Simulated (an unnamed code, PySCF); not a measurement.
Complex: HCl (SMILES Cl) (first 2 atoms) with HCl (SMILES Cl); geometry from B3LYP-D3(BJ)/def2-TZVP, rigid monomers moved along the line of their centres of mass till Cl1···H4 is 2.86 Å.
(charge 0, multiplicity 1):
```tsv
atom	x (Å)	y (Å)	z (Å)
Cl	-0.1630	0.3794	-0.1016
H	0.9635	-0.2287	-0.1961
Cl	0.4289	0.1149	3.9692
H	0.0559	0.3002	2.7503
```

Quantity: the interaction energy.

Counterpoise-corrected where a basis set is named; no monomer relaxation.

Correlated levels freeze the cores. CBS(a, b) extrapolates the correlation energy as X⁻³ and adds the Hartree–Fock energy of set b.

Run with the unnamed code (Gaussian orbitals); PySCF for the dispersion terms. Values without a source in brackets are computed.

Costs are ratios of core time to PBE/def2-TZVPPD (roughly 2.9 s), for whole runs (searches for the state included, and forces where a run took them) on one shared machine, so rough; each difference counts from -7.2 kJ/mol (MP2/CBS(aug-cc-pV(T+d)Z, aug-cc-pV(Q+d)Z) + ΔCCSD(T)/aug-cc-pV(T+d)Z, a level with limits of its own).

| level | basis functions | cost |
|---|---|---|
| PBE/def2-TZVPPD | 136 | ×1 |
| PBE-D3(BJ)/def2-TZVPPD | 136 | ×1 |
| PBE0/def2-TZVPPD | 136 | ×1 |
| B3LYP/def2-TZVPPD | 136 | ×1 |
| B3LYP-D3(BJ)/def2-TZVPPD | 136 | ×1 |
| r2SCAN/def2-TZVPPD | 136 | ×2 |
| r2SCAN-D3(BJ)/def2-TZVPPD | 136 | ×2 |
| MP2/aug-cc-pV(Q+d)Z | 270 | ×2 |
| CCSD(T)/aug-cc-pV(D+d)Z | 82 | ×3 |
| wB97X-V/def2-TZVPPD | 136 | ×3 |
| wB97M-V/def2-TZVPPD | 136 | ×4 |
| CCSD(T)/aug-cc-pV(T+d)Z | 156 | ×20 |

Question: What does the step from CCSD(T)/aug-cc-pV(D+d)Z to CCSD(T)/aug-cc-pV(T+d)Z cost and buy?

Answer: 82 to 156 functions, cost ×6 (rough); the difference goes from 1.1 to 0.5 kJ/mol.

Each difference (kJ/mol): PBE/def2-TZVPPD 0.6; PBE-D3(BJ)/def2-TZVPPD -1.4; PBE0/def2-TZVPPD 1.1; B3LYP/def2-TZVPPD 2.7; B3LYP-D3(BJ)/def2-TZVPPD -0.6; r2SCAN/def2-TZVPPD 0.6; r2SCAN-D3(BJ)/def2-TZVPPD -0.2; MP2/aug-cc-pV(Q+d)Z -0.5; CCSD(T)/aug-cc-pV(D+d)Z 1.1; wB97X-V/def2-TZVPPD 0.2; wB97M-V/def2-TZVPPD 0.4; CCSD(T)/aug-cc-pV(T+d)Z 0.5.

The unnamed code is a first-principles code.
